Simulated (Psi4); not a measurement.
# A workflow on [NH2]− (SMILES [NH2-])

We compute a structure relaxation (wB97X-D/6-31G*), then the harmonic vibrations, then the energy (MP2/def2-TZVPP) of [NH2]−. 

The calculation is run with Psi4 1.11.

## Step 1: The molecule

[NH2]−: 3 atoms, total charge -1, spin state singlet. SMILES: `[NH2-]`. All atoms were displaced at random from a relaxed shape. The run starts from this shape.

Bond lengths: N1–H2 1.038 Å, N1–H3 1.033 Å. Angles: H2–N1–H3 99.7°.

## Step 2: A structure relaxation at wB97X-D/6-31G(d) (density fitting, Cartesian functions) (run 1)

File job.in:

```
memory 1600 mb

molecule {
  -1 1
  N      0.302801    -0.222214     0.215897
  H      0.146353     0.802290     0.164390
  H     -0.510730    -0.549430    -0.329300
}

set reference rks
set geom_maxiter 60

e_tot, wfn = opt('wb97x-d/6-31G*', return_wfn=True)
```

Launch:

```
$ psi4 -i job.in -o job.out -n 1
```

job.out:

```text
[...]
  Running in cs symmetry.
[...]
  Nuclear repulsion =    7.491804564899393
[...]
  Multiplicity = 1
[...]
  Nalpha       = 5
  Nbeta        = 5
[...]
    Number of basis functions: 19
[...]
   @DF-RKS iter   1:   -55.51803874431577   -2.04663e-01   5.24952e-02 ADIIS/DIIS
[...]
   @DF-RKS iter   8:   -55.82041136564421   -1.42109e-14   1.25721e-09 DIIS
[...]
    Orbital Energies [Eh]
    ---------------------
    Doubly Occupied:
       1Ap   -14.028178     2Ap    -0.513644     3Ap    -0.148296
       4Ap    -0.010243     1App    0.077745
[...]
  @DF-RKS Final Energy:   -55.82041136564421
   => Energetics <=
    Nuclear Repulsion Energy =              7.4144213511853492
    One-Electron Energy =                 -93.6097322870864161
    Two-Electron Energy =                  35.7353846087052247
    DFT Exchange-Correlation Energy =      -5.3604504096532724
    Empirical Dispersion Energy =          -0.0000346287950957
    VV10 Nonlocal Energy =                  0.0000000000000000
    Total Energy =                        -55.8204113656442118
[...]
  -Total Gradient:
     Atom            X                  Y                   Z
    ------   -----------------  -----------------  -----------------
       1       -0.000033625589     0.000057610839     0.000000000000
       2        0.000049260285     0.000079430011     0.000000000000
       3       -0.000087993372    -0.000092761671     0.000000000000
[...]
    Final optimized geometry and variables:
    Molecular point group: cs
    Full point group: Cs
    Geometry (in Angstrom), charge = -1, multiplicity = 1:
    N            0.073981440246    -0.044937038921     0.000000000000
    H           -0.104469949562     0.986256084378     0.000000000000
    H           -0.923454094379    -0.361885125698     0.000000000000
    Psi4 run time: 0:00:05.09
[...]
```

On the terminal:

```text
Optimizer: Optimization complete!
```

Wall time 6.6 s (1 thread of Intel Xeon at 2.80GHz (Skylake/Cascade Lake), shared host); peak memory 0.26 GiB.

Steps, from the record of the run:

```csv
step,energy from the first frame kept (eV),largest force (eV/Å)
0,0.0000,0.6603
1,-0.0059,0.1364
2,-0.0062,0.0066
```

After the run. Bond lengths: N1–H2 1.047 Å, N1–H3 1.047 Å. Angles: H2–N1–H3 97.8°.

## Step 3: Vibrational wavenumbers at wB97X-D/6-31G(d) (density fitting, Cartesian functions) (run 2)

File job.in:

```
memory 1600 MB

molecule {
  -1 1
  N      0.304798    -0.223243     0.217145
  H      0.132107     0.807080     0.155359
  H     -0.524231    -0.539923    -0.337615
  units angstrom
}

set basis 6-31G*
set t 298.15
set rotational_symmetry_number 2

e = frequencies('wb97x-d')
```

Launch:

```
$ psi4 -i job.in -o job.out -n 1
```

job.out:

```text
[...]
  Running in cs symmetry.
[...]
  Nuclear repulsion =    7.414419318392698
[...]
  Multiplicity = 1
[...]
  Nalpha       = 5
  Nbeta        = 5
[...]
    Number of basis functions: 19
[...]
   @DF-RKS iter   1:   -55.51780736093621   -2.13022e-01   5.23925e-02 DIIS/ADIIS
[...]
  Running in c1 symmetry.
[...]
   @DF-RKS iter   9:   -55.82041136252473   -1.39764e-11   9.58455e-09 DIIS
[...]
  @DF-RKS Final Energy:   -55.82041136252473
   => Energetics <=
    Nuclear Repulsion Energy =              7.4144071579603334
    One-Electron Energy =                 -93.6097039652822502
    Two-Electron Energy =                  35.7353692071871762
    DFT Exchange-Correlation Energy =      -5.3604491330255364
    Empirical Dispersion Energy =          -0.0000346293644542
    VV10 Nonlocal Energy =                  0.0000000000000000
    Total Energy =                        -55.8204113625247302
[...]
  -Total Gradient:
     Atom            X                  Y                   Z
    ------   -----------------  -----------------  -----------------
       1       -0.000032613812     0.000056769107    -0.000000074641
       2        0.000049334449     0.000080972966    -0.000000224048
       3       -0.000089082437    -0.000093462958     0.000000298031
[...]
  ==> Harmonic Vibrational Analysis <==
[...]
  Freq [cm^-1]                1628.8172           3124.0803           3194.5713
[...]
  IR activ [km/mol]             1.0849             304.9044            474.6093
[...]
  Total E_0, Enthalpy at 0 [K]                                                          -55.80230570 [Eh]
[...]
  Total H, Enthalpy at  298.15 [K]                                                      -55.79852609 [Eh]
[...]
  Total G, Gibbs energy at  298.15 [K]                                                  -55.82003099 [Eh]
[...]
```

Wall time 21 s (1 thread of Intel Xeon at 2.80GHz (Skylake/Cascade Lake), shared host); peak memory 0.26 GiB.

## Step 4: A single-point energy at MP2/def2-TZVPP (density fitting, density fitting for correlation) (run 3)

File input.in:

```
memory 1600 mb

molecule m {
  -1 1
  N      0.304798    -0.223243     0.217145
  H      0.132107     0.807080     0.155359
  H     -0.524231    -0.539923    -0.337615
  units angstrom
}

set globals {
  basis           def2-TZVPP
  reference       rhf
  num_frozen_docc 1
}

E = energy('mp2')
```

Launch:

```
$ psi4 -i input.in -o input.out -n 1
```

input.out:

```text
[...]
  Running in cs symmetry.
[...]
  Nuclear repulsion =    7.414419318392699
[...]
  Multiplicity = 1
[...]
  Nalpha       = 5
  Nbeta        = 5
[...]
    Number of basis functions: 59
[...]
   @DF-RHF iter   1:   -55.32807398266215   -4.96098e-01   1.44887e-02 ADIIS/DIIS
[...]
   @DF-RHF iter  11:   -55.53351313350168   -9.16600e-13   2.99357e-09 DIIS
[...]
    Orbital Energies [Eh]
    ---------------------
    Doubly Occupied:
       1Ap   -15.184279     2Ap    -0.724042     3Ap    -0.244102
       4Ap    -0.119794     1App   -0.032485
[...]
  @DF-RHF Final Energy:   -55.53351313350168
   => Energetics <=
    Nuclear Repulsion Energy =              7.4144193183926985
    One-Electron Energy =                 -93.2864608246064506
    Two-Electron Energy =                  30.3385283727120658
    Total Energy =                        -55.5335131335016854
[...]
 Multipole Moments:
 ------------------------------------------------------------------------------------
     Multipole            Electronic (a.u.)      Nuclear  (a.u.)        Total (a.u.)
 ------------------------------------------------------------------------------------
 L = 1.  Multiply by 2.5417464519 to convert [e a0] to [Debye]
 Dipole X            :          0.4751413           -0.9638626           -0.4887213
 Dipole Y            :         -0.2885190            0.5854600            0.2969411
 Dipole Z            :          0.0000000            0.0000000            0.0000000
 Magnitude           :                                                    0.5718588
[...]
```

Run time: 2.2 s. Hardware: 1 thread of Intel Xeon at 2.80GHz (Skylake/Cascade Lake), shared host; peak memory 0.2 GiB.

## Step 5: Results

| quantity | value |
| --- | --- |
| run 1, wB97X-D/6-31G*: total energy at the end | -55.82041 Eh |
| run 1, wB97X-D/6-31G*: HOMO energy | 2.12 eV |
| run 1, wB97X-D/6-31G*: LUMO energy | 12.52 eV |
| run 1, wB97X-D/6-31G*: HOMO–LUMO gap (to an unbound level, set by the basis) | 10.40 eV |
| run 1, wB97X-D/6-31G*: dispersion energy | -0.09 kJ/mol |
| run 2, wB97X-D/6-31G*: lowest harmonic wavenumber | 1629 cm⁻¹ |
| run 2, wB97X-D/6-31G*: highest harmonic wavenumber | 3195 cm⁻¹ |
| run 2, wB97X-D/6-31G*: zero-point energy | 47.5 kJ/mol |
| run 2, wB97X-D/6-31G*: ideal-gas entropy at 298.15 K (symmetry number 2 as used) | 45.3 cal/(mol K) |
| run 3, MP2/def2-TZVPP: total energy | -55.77870 Eh |
| run 3, MP2/def2-TZVPP: HOMO energy (Hartree–Fock orbitals) | -0.88 eV |
| run 3, MP2/def2-TZVPP: LUMO energy (Hartree–Fock orbitals) | 10.04 eV |
| run 3, MP2/def2-TZVPP: HOMO–LUMO gap (to an unbound level, set by the basis) | 10.93 eV |
| run 3, MP2/def2-TZVPP: correlation energy (1 core orbital frozen) | -245.2 mEh |

**Reading.** The optimisation (run 1, wB97X-D/6-31G*) took 3 steps and changed the energy by -0.006 eV. The HOMO (run 1, wB97X-D/6-31G*) lies at positive energy, 2.12 eV; only total energies tell whether the electron is bound. All 3 modes are real, so the shape is a minimum at this level.
